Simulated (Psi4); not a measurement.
# PH3S (SMILES [PH3]=S) at PBE/cc-pVDZ-F12 (sweep point 1)

Aim: the vertical ionisation energy of PH3S at PBE/cc-pVDZ-F12 (sweep point 1), from 2 runs. 

The calculation is run with Psi4 1.11.

### 1 Starting point

PH3S has 5 atoms, charge 0, and is taken as a singlet. As SMILES, `[PH3]=S`. Geometry: relaxed at GFN2-xTB.

Bond lengths: P1–S2 1.914 Å, P1–H3 1.394 Å, P1–H4 1.394 Å, P1–H5 1.394 Å. Angles: S2–P1–H3 118.2°, S2–P1–H4 118.2°, S2–P1–H5 118.2°, H3–P1–H4 99.6°, H3–P1–H5 99.4°, H4–P1–H5 99.4°.

### 2 A single-point energy at PBE/cc-pVDZ-F12 (sweep point 1)

job.inp reads:

```
memory 1600 mb

molecule molecule1 {
  0 1
  P      0.01496663    -0.01247219     0.01447530
  S      2.38424855    -1.77849684     2.09997705
  H     -2.20500803     0.87292119     1.12351777
  H     -1.00622247    -1.27855090    -2.05827080
  H      0.81203421     2.19657985    -1.17969933
  units bohr
  symmetry c1
}

set {
  basis                cc-pVDZ-F12
  reference            rks
  puream               true
  scf_type             pk
  dft_radial_points    99
  dft_spherical_points 590
}

energy_value = energy('pbe')
print_variables()
```

Started as:

```bash
$ psi4 job.inp job.out -n 1
```

job.out:

```text
[...]
  Running in c1 symmetry.
[...]
  Nuclear repulsion =   93.089271445823286
[...]
  Multiplicity = 1
[...]
  Nalpha       = 17
  Nbeta        = 17
[...]
    Number of basis functions: 105
[...]
   @RKS iter   1:  -740.91927779056539    7.45399e-02   5.40828e-03 DIIS/ADIIS
[...]
   @RKS iter   9:  -741.04406650617284   -8.42988e-09   1.03067e-07 DIIS
[...]
    Orbital Energies [Eh]
    ---------------------
    Doubly Occupied:
       1A    -88.002855     2A    -76.361063     3A     -7.641040
       4A     -6.372181     5A     -5.663273     6A     -5.654066
       7A     -5.654065     8A     -4.587103     9A     -4.587102
      10A     -4.586399    11A     -0.702495    12A     -0.566172
      13A     -0.401679    14A     -0.401436    15A     -0.344853
      16A     -0.217016    17A     -0.216991
[...]
  @RKS Final Energy:  -741.04406650617284
   => Energetics <=
    Nuclear Repulsion Energy =             93.0892714458232859
    One-Electron Energy =               -1209.1240774205080015
    Two-Electron Energy =                 424.7527103359857961
    DFT Exchange-Correlation Energy =     -49.7619708674737566
    Empirical Dispersion Energy =           0.0000000000000000
    VV10 Nonlocal Energy =                  0.0000000000000000
    Total Energy =                       -741.0440665061728396
[...]
 Multipole Moments:
 ------------------------------------------------------------------------------------
     Multipole            Electronic (a.u.)      Nuclear  (a.u.)        Total (a.u.)
 ------------------------------------------------------------------------------------
 L = 1.  Multiply by 2.5417464519 to convert [e a0] to [Debye]
 Dipole X            :          1.4390234           -2.3073834           -0.8683600
 Dipole Y            :         -1.0760618            1.7230471            0.6469853
 Dipole Z            :          1.2699984           -2.0341519           -0.7641536
 Magnitude           :                                                    1.3253564
[...]
```

It took 19 s on 1 thread of Intel Xeon Platinum 8488C (Sapphire Rapids), shared host; peak memory 0.83 GiB.

### 3 The doublet cation, same level

job.dat reads:

```
memory 1.6 GB

molecule {
  1 2
  P      0.01496663    -0.01247219     0.01447530
  S      2.38424855    -1.77849684     2.09997705
  H     -2.20500803     0.87292119     1.12351777
  H     -1.00622247    -1.27855090    -2.05827080
  H      0.81203421     2.19657985    -1.17969933
  units bohr
  symmetry c1
}

set basis cc-pVDZ-F12
set reference uks
set puream true
set scf_type pk
set dft_radial_points 99
set dft_spherical_points 590
set maxiter 150

energy("pbe")
```

Started as:

```bash
$ psi4 -i job.dat -o job.out -n 1
```

job.out:

```text
[...]
  Running in c1 symmetry.
[...]
  Nuclear repulsion =   93.089271445823286
[...]
  Multiplicity = 2
[...]
  Nalpha       = 17
  Nbeta        = 16
[...]
    Number of basis functions: 105
[...]
   @UKS iter   1:  -740.65884874442099    3.34969e-01   3.95215e-03 ADIIS/DIIS
[...]
   @UKS iter   9:  -740.69990759138500   -2.71224e-08   7.48877e-07 DIIS
[...]
   @S^2 Observed:                7.532927322E-01
[...]
    Orbital Energies [Eh]
    ---------------------
    Alpha Occupied:
       1A    -88.327781     2A    -76.601085     3A     -7.963127
       4A     -6.616626     5A     -5.988528     6A     -5.981677
       7A     -5.970852     8A     -4.831896     9A     -4.830897
      10A     -4.829853    11A     -0.988600    12A     -0.829492
      13A     -0.647428    14A     -0.632997    15A     -0.621573
      16A     -0.530498    17A     -0.491230
    Alpha Virtual:
      18A     -0.276500    19A     -0.252035    20A     -0.240178
      21A     -0.215369    22A     -0.135228    23A     -0.131887
      24A     -0.129063    25A     -0.111491    26A     -0.096066
[...]
  @UKS Final Energy:  -740.69990759138500
   => Energetics <=
    Nuclear Repulsion Energy =             93.0892714458232859
    One-Electron Energy =               -1199.8102795041791069
    Two-Electron Energy =                 415.5020858125030827
    DFT Exchange-Correlation Energy =     -49.4809853455322468
    Empirical Dispersion Energy =           0.0000000000000000
    VV10 Nonlocal Energy =                  0.0000000000000000
    Total Energy =                       -740.6999075913849993
[...]
 Multipole Moments:
 ------------------------------------------------------------------------------------
     Multipole            Electronic (a.u.)      Nuclear  (a.u.)        Total (a.u.)
 ------------------------------------------------------------------------------------
 L = 1.  Multiply by 2.5417464519 to convert [e a0] to [Debye]
 Dipole X            :          1.6411667           -2.3073834           -0.6662167
 Dipole Y            :         -1.1741656            1.7230471            0.5488815
 Dipole Z            :          1.3899499           -2.0341519           -0.6442020
 Magnitude           :                                                    1.0770849
[...]
```

It took 26 s on 1 thread of Intel Xeon Platinum 8488C (Sapphire Rapids), shared host; peak memory 0.83 GiB.

### 4 What came out

At PBE/cc-pVDZ-F12 (sweep point 1):

```
                                          quantity          value
                        singlet PH3S: total energy  -741.04407 Eh
                       singlet PH3S: dipole moment         3.37 D
                         singlet PH3S: HOMO energy       -5.90 eV
                         singlet PH3S: LUMO energy       -1.27 eV
                       singlet PH3S: HOMO–LUMO gap        4.63 eV
                      doublet cation: total energy  -740.69991 Eh
doublet cation: HOMO energy (highest over α and β)      -13.04 eV
 doublet cation: LUMO energy (lowest over α and β)      -12.80 eV
                              doublet cation: ⟨S²⟩          0.753
vertical ionisation energy (to the doublet cation)       9.365 eV
```

In words: The vertical ionisation energy comes to 9.37 eV (904 kJ/mol). −ε(HOMO) before ionisation, 5.90 eV, is 3.46 eV below this ionisation energy.
